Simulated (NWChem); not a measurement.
System meant: phenol (C6H6O); SMILES Oc1ccccc1

The following NWChem deck was run.

```
start job
memory heap 200 mb stack 900 mb global 1100 mb
geometry units angstroms noautoz
  O     -0.073821    -2.297541     0.000000
  C     -0.012710    -0.948785     0.000000
  C     -1.219480    -0.240031     0.000000
  C     -1.205372     1.150685     0.000000
  C      0.001026     1.853786     0.000000
  C      1.200148     1.144416     0.000000
  C      1.198849    -0.249534     0.000000
  H      0.820059    -2.655604     0.000000
  H     -2.155652    -0.801921     0.000000
  H     -2.153702     1.694240     0.000000
  H      0.004963     2.945715     0.000000
  H      2.153950     1.678140     0.000000
  H      2.144439    -0.801637     0.000000
end
basis spherical
  O library def2-svp
  C library def2-svp
  H library def2-svp
end
dft
  odft
  mult 2
  xc pbe0
  iterations 150
  mulliken
end
task dft energy
```

End of the output:

```
 ==============================================================================
                                 internuclear angles
 ------------------------------------------------------------------------------
        center 1       |       center 2       |       center 3       |  degrees
 ------------------------------------------------------------------------------
    2 C                |   1 O                |   8 H                |   109.24
    1 O                |   2 C                |   3 C                |   117.83
    1 O                |   2 C                |   7 C                |   122.59
    3 C                |   2 C                |   7 C                |   119.58
    2 C                |   3 C                |   4 C                |   119.85
    2 C                |   3 C                |   9 H                |   118.60
    4 C                |   3 C                |   9 H                |   121.55
    3 C                |   4 C                |   5 C                |   120.82
    3 C                |   4 C                |  10 H                |   119.24
    5 C                |   4 C                |  10 H                |   119.95
    4 C                |   5 C                |   6 C                |   119.16
    4 C                |   5 C                |  11 H                |   120.44
    6 C                |   5 C                |  11 H                |   120.40
    5 C                |   6 C                |   7 C                |   120.55
    5 C                |   6 C                |  12 H                |   120.16
    7 C                |   6 C                |  12 H                |   119.28
    2 C                |   7 C                |   6 C                |   120.04
    2 C                |   7 C                |  13 H                |   119.73
    6 C                |   7 C                |  13 H                |   120.23
 ------------------------------------------------------------------------------
                            number of included internuclear angles:         19
 ==============================================================================

 Summary of "ao basis" -> "" (spherical)
 ------------------------------------------------------------------------------
       Tag                 Description            Shells   Functions and Types
 ---------------- ------------------------------  ------  ---------------------
 O                          def2-svp                 6       14   3s2p1d
 C                          def2-svp                 6       14   3s2p1d
 H                          def2-svp                 3        5   2s1p

                                 NWChem DFT Module
                                 -----------------

 Summary of "ao basis" -> "ao basis" (spherical)
 ------------------------------------------------------------------------------
       Tag                 Description            Shells   Functions and Types
 ---------------- ------------------------------  ------  ---------------------
 O                          def2-svp                 6       14   3s2p1d
 C                          def2-svp                 6       14   3s2p1d
 H                          def2-svp                 3        5   2s1p

      Symmetry analysis of basis
      --------------------------

        a'         94
        a"         34

  number of electrons :                   50
  multiplicity        :                    2
 ------------------------------------------------------------------------
  no. of electrons and multiplicity not compatible                  50
 ------------------------------------------------------------------------
 ------------------------------------------------------------------------
  current input line :
    30: task dft energy
 ------------------------------------------------------------------------
 ------------------------------------------------------------------------
 There is an error in the input file
 ------------------------------------------------------------------------
 For more information see the NWChem manual at https://nwchemgit.github.io

0: no. of electrons and multiplicity not compatible:Received an Error in Communication
```

Problem. Can this run be used? If not, why, and what is the fix?

Solution. The input was rejected before any calculation. Cause: the multiplicity doesn't fit the number of electrons (an even count wants an odd multiplicity, and the reverse). This input runs:
```
start job
memory heap 200 mb stack 900 mb global 1100 mb
geometry units angstroms noautoz
  O     -0.073821    -2.297541     0.000000
  C     -0.012710    -0.948785     0.000000
  C     -1.219480    -0.240031     0.000000
  C     -1.205372     1.150685     0.000000
  C      0.001026     1.853786     0.000000
  C      1.200148     1.144416     0.000000
  C      1.198849    -0.249534     0.000000
  H      0.820059    -2.655604     0.000000
  H     -2.155652    -0.801921     0.000000
  H     -2.153702     1.694240     0.000000
  H      0.004963     2.945715     0.000000
  H      2.153950     1.678140     0.000000
  H      2.144439    -0.801637     0.000000
end
basis spherical
  O library def2-svp
  C library def2-svp
  H library def2-svp
end
dft
  xc pbe0
  iterations 150
  mulliken
end
task dft energy
```
It converges to -306.89425 Ha (PBE0/def2-SVP).
